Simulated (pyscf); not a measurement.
O=Zr (SMILES [O]=[Zr]) [singlet] + CH₄ (SMILES C) → H₃C–Zr–OH (SMILES [CH3][Zr][OH]) [singlet], an addition across a multiple bond or ene-type step (singlet surface; C–H broken, C–Zr, H–O formed). Single points on ωB97X-D3(BJ)/def2-SVP structures (PySCF, gas phase). MP2 and CC: frozen core, UHF for open shells. ΔMP2 is the change of the MP2 total energy from the triple- to the quadruple-zeta basis. Energies in kcal/mol from the separated reactants.

Small-basis levels: PySCF, no dispersion term, spherical d functions. AM1 to PM7: differences of heats of formation from MOPAC. Cost: rough CPU time at the saddle relative to B3LYP/6-31G*+LANL2DZ, from one job on a shared machine.

```csv
level,barrier,reaction energy,cost
SVWN5/6-31G*+LANL2DZ,12.3,-10.9,0.9
BP86/6-31G*+LANL2DZ,25.4,-1.1,1
PBE/6-31G*+LANL2DZ,23.5,-2.2,1
B3LYP/LANL2DZ,32.3,-10.8,0.9
B3LYP/6-31G*+LANL2DZ,32.1,-2.1,1
PBE/def2-SVP,(withheld),-2.5,2
PM7,3.7,-34.1,–
CCSD(T)/def2-TZVPP + ΔMP2(QZVPP),(withheld),-2.2,–
```

Task: Complete the blanks.

Result: 
- PBE/def2-SVP, barrier: 22.6
- CCSD(T)/def2-TZVPP + ΔMP2(QZVPP), barrier: 30.4

Against the last row the barrier runs from -26.8 (PM7) to +1.8 kcal/mol (B3LYP/LANL2DZ). CCSD(T)/def2-TZVPP + ΔMP2(QZVPP) has limits of its own. On the reactant side the descent ends in an adduct with a C–Zr contact, 0.7 kcal/mol under the separated species and 28.4 kcal/mol under the saddle at ωB97X-D3(BJ)/def2-TZVP. What is counted as formed (C–Zr) is already present as a longer contact in the reactant adduct; forming that adduct is a step of its own. At the saddle there is also a short H–Zr contact that neither side keeps. At ωB97X-D3(BJ) the barrier from the zero used here is 27.6 kcal/mol. The other spin state of H₃C–Zr–OH [singlet] is not in these data. One saddle was located; it need not be the lowest between these sides. 3 of the closed-shell references are unstable towards spin polarisation; treat their single-reference values with care. The CCSD(T) − MP2 part came from the unnamed code, without density fitting, on the same reference. The frozen core leaves the outer d or s,p core shells of the metals and heavy elements correlated in the MP2 and CC values, and def2-TZVPP describes them poorly, which can shift differences by a few kcal/mol. Elements past Kr carry the def2 core potentials, without spin-orbit coupling.
